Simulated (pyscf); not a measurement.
## Concerted two-bond exchange: H₃C–B(CH₃)–CH₃ (SMILES CB(C)C) → C₃H₇B (SMILES CB1CC1) + H₂ (SMILES [H][H])

Gas phase, singlet surface, charge 0. Bonds broken: C1–H8, C3–H5. Bonds formed: C1–C3, H5–H8. PySCF, gas phase, ωB97X-D3(BJ)/def2-SVP geometries.

Transition state (Å):

```xyz
13

C      0.6584     0.5532    -0.5241
B     -0.7059     0.7156     0.0950
C     -1.8888    -0.1468    -0.2530
C     -0.8832     1.8615     1.2279
H     -0.7941    -0.9641    -1.6319
H      0.8002     0.5724    -1.6096
H      1.5845     0.8055     0.0161
H     -0.0004    -1.0123    -1.4297
H     -2.9261     0.2134    -0.1729
H     -1.8306    -1.2397    -0.2158
H     -1.9284     1.9943     1.5441
H     -0.3074     1.5532     2.1182
H     -0.4893     2.8395     0.9112
```

One imaginary mode, 776i cm⁻¹; descent along it reached the two sides named.

```csv
bond,change,reactant side (Å),saddle,product side
C1–H8,breaks,1.102,1.925,3.0
C3–H5,breaks,1.102,1.941,3.8
C1–C3,forms,2.7,2.7,1.549
H5–H8,forms,2.7,0.820,0.761
```

Electronic energies relative to the reactant's lowest minimum found (eV):

| level | barrier | reaction energy | reverse barrier |
|---|---|---|---|
| ωB97X-D3(BJ)/def2-TZVP | 5.15 | +2.55 | 2.60 |
| PBE/def2-TZVP | 4.31 | +2.39 | 1.92 |
| r²SCAN/def2-TZVP | 4.60 | +2.50 | 2.10 |
| B3LYP-D3(BJ)/def2-TZVP | 4.57 | +2.53 | 2.04 |
| PBE0-D3(BJ)/def2-TZVP | 4.81 | +2.54 | 2.28 |
| M06-2X/def2-TZVP | 5.02 | +2.42 | 2.61 |
| ωB97M-D3(BJ)/def2-TZVP | 4.97 | +2.54 | 2.43 |
| HF/def2-TZVP | 5.88 | +2.63 | 3.25 |

With ωB97M-D3(BJ)/def2-TZVP energies and thermal terms (ideal gas, 1 atm, RRHO with modes under 100 cm⁻¹ raised to 100, one conformer, R ln 2 for chiral ones without a mode under 150 cm⁻¹), in eV:

| T (K) | ΔH‡ | ΔG‡ | ΔH | ΔG |
|---|---|---|---|---|
| 298 | 4.70 | 4.75 | +2.29 | +1.98 |
| 600 | 4.72 | 4.79 | +2.32 | +1.65 |
| 900 | 4.73 | 4.83 | +2.33 | +1.31 |
| 1200 | 4.73 | 4.86 | +2.32 | +0.98 |

The same reactants have a lower exit, to H₃C–BH–CH₂–CH₃ (barrier +3.10 eV at ωB97M-D3(BJ)/def2-TZVP, against +4.97 eV here). One saddle was located; it need not be the lowest between these sides. A restricted solution here is unstable towards spin polarisation, so biradical character is likely and single-reference numbers are less safe.
